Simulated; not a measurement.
Breaking the B1–H2 bond in BH (multiplicity 1 held). Energies count from the point at 1.233 Å.


Active spaces are followed from rest. Full CI gives the lowest state of the spin. Levels need not reach the same state.

Correlated levels freeze the cores.

Run with an electronic-structure code (Gaussian orbitals). Each number belongs to the level named beside it.

### Question
Estimate the energy at R = 4.932 Å that FIC-MRCISD on CASSCF(4,5)/cc-pVDZ returns for this input.

### Answer
329 kJ/mol

The program is a quantum-chemistry and plane-wave code.
